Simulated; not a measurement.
Two isomers of C2H4ClNO: A = `N=C(Cl)CO`, B = `NC(=O)CCl`.

Program: an electronic-structure code. Geometries: PBE0-D4/def2-TZVP. ΔE: electronic, gas phase. CBS: MP2 limit from def2 TZ/QZ plus the TZ coupled-cluster correction, frozen cores. Functionals use def2-TZVPP. B3LYP here is the variant with VWN-RPA as its local correlation; programs differ in this. Each species was taken in one conformer, which may not be the lowest.

(1) Which isomer does CCSD(T)/CBS put lower? Give the gap. (Estimate.)

(2) Give E(B) − E(A) in kJ/mol with B3LYP, BLYP-D4, LDA (SPW92), PBE0-D4, CCSD/def2-TZVPP, ωB97M-V, HF/def2-TZVPP. (Estimate.)

(3) Does the order hold for the free energy at 298.15 K (harmonic terms from PBE0-D4)? (An estimate is asked.)

Largest T1 diagnostic: 0.014.

Answers

(1) The program gave: B, by 87.0 kJ/mol.

(2) Computed: B3LYP -95.0, BLYP-D4 -91.9, LDA (SPW92) -93.3, PBE0-D4 -95.8, CCSD/def2-TZVPP -87.5, ωB97M-V -93.4, HF/def2-TZVPP -104.0. None reverses the order clearly.

(3) Computed: Yes: G(B) − G(A) = -86.8 kJ/mol, for one conformer each.

From BLYP to BHLYP (50 % exact exchange), in def2-TZVPP and without D4, E(B) − E(A) moves by −6.3 kJ/mol. In def2-TZVPP, CCSD(T) changes the Hartree–Fock value by +18.6 kJ/mol (the triples alone add +2.0 kJ/mol) and MP2 changes it by +14.6 kJ/mol.

Wall times of runs on species here (9 atoms): BLYP-D4/def2-TZVPP single point (2 runs), 2.8 to 3.2 s each; B97M-V/def2-TZVPP single point (2 runs), 14 to 15 s each; PBE0-D4/def2-TZVP relaxation (2 runs), 37 to 42 s each; PBE0-D4/def2-TZVP vibrational analysis (2 runs), 2.9 to 3.4 min each. They ran on 2 threads of Arm Neoverse V1 or Arm Neoverse V2. The hosts were shared, and the program was a development build.
